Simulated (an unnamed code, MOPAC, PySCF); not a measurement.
Conformational energy of C₂H₄O₂, SMILES CC(O)=O. Scanned: dihedral O4–C2–O3–H8; all other coordinates were relaxed at B3LYP-D3(BJ)/def2-SVP. Points at φ and −φ are mirror images.

Atom numbering (GFN2-xTB optimised geometry, Å):
```
8

C     -0.9545    -0.1551     0.0169
C      0.4565     0.3124    -0.1937
O      1.3325    -0.4403     0.4878
O      0.7990     1.2377    -0.8770
H     -1.6390     0.4703    -0.5468
H     -1.0403    -1.1902    -0.3044
H     -1.1917    -0.1105     1.0770
H      2.2374    -0.1241     0.3401
```

Levels of theory: PM3, restricted, heats of formation // B3LYP-D3(BJ)/def2-SVP (MOPAC); RHF/6-31G* = PySCF with restricted Hartree-Fock/6-31G*, spherical d // B3LYP-D3(BJ)/def2-SVP; RHF/cc-pVTZ // B3LYP-D3(BJ)/def2-SVP (unnamed code).

Energies in eV, each method relative to its own lowest point.

| φ / ° | PM3 | RHF/6-31G* | RHF/cc-pVTZ |
|---|---|---|---|
| -160 | 0.181 | 0.347 | 0.300 |
| -140 | 0.238 | 0.441 | 0.391 |
| -120 | 0.300 | 0.544 | 0.492 |
| -100 | 0.333 | 0.596 | 0.546 |
| -80 | 0.305 | 0.555 | 0.511 |
| -60 | 0.222 | 0.417 | 0.384 |
| -40 | 0.117 | 0.227 | 0.209 |
| -20 | 0.032 | 0.064 | 0.059 |
| 0 | 0.000 | 0.000 | 0.000 |
| 20 | 0.032 | 0.064 | 0.059 |
| 40 | 0.117 | 0.227 | 0.209 |
| 60 | 0.222 | 0.417 | 0.384 |
| 80 | 0.305 | 0.555 | 0.511 |
| 100 | 0.333 | 0.596 | 0.546 |
| 120 | 0.300 | 0.544 | 0.492 |
| 140 | 0.238 | 0.441 | 0.391 |
| 160 | 0.181 | 0.347 | 0.300 |
| 180 | 0.159 | 0.309 | 0.263 |
